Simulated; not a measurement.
Wavefunction ladder for C6H4F2, SMILES `Fc1ccccc1F`

Z-matrix (Å, degrees):
```
C
C 1 1.379
C 1 1.387 2 120.4
F 1 1.332 2 120.4 3 -180.0
C 2 1.388 1 119.4 3 -0.0
H 2 1.083 1 118.7 3 -180.0
C 3 1.379 1 120.4 2 0.0
F 3 1.332 1 119.2 2 180.0
C 5 1.386 2 120.2 1 -0.0
H 5 1.083 2 119.5 1 180.0
H 7 1.083 3 118.7 1 180.0
H 9 1.083 5 120.3 2 -180.0
```

Total charge 0; spin multiplicity 1. Geometry: relaxed with PBE0-D4/def2-TZVP. Frozen core, restricted reference. CBS rows extrapolate triple and quadruple zeta; past MP2 they add the triple-zeta difference.

| basis | HF (Eh) | MP2 corr. | CCSD corr. | (T) | CCSD(T) total |
| --- | --- | --- | --- | --- | --- |
| def2-SVP | -428.06757 | ? | -1.16549 | -0.04207 | ? |
| def2-TZVPP | ? | -1.42228 | ? | -0.06632 | ? |
| def2-QZVPP | ? | -1.53011 | – | – | – |
| CBS(def2) | -428.59196 | -1.60998 | -1.62675 | as TZ | -430.28503 |

Problem. Fill in the withheld values. (Estimate.)

Solution. Computed: def2-SVP MP2 corr.: -1.13038; def2-SVP CCSD(T) total: -429.27513; def2-TZVPP HF (Eh): -428.57152; def2-TZVPP CCSD corr.: -1.43904; def2-TZVPP CCSD(T) total: -430.07688; def2-QZVPP HF (Eh): -428.58949.

Wall-clock times of runs on this molecule (12 atoms): PBE0-D4/def2-SVP single point, 2.2 s on 2 threads; PBE0-D4/def2-TZVP vibrational analysis, 99 s on one NVIDIA H100 GPU, with 2 threads. The processor was AMD EPYC 7R13. The hosts and some GPUs were shared, so the times are rough. The program was a development build.
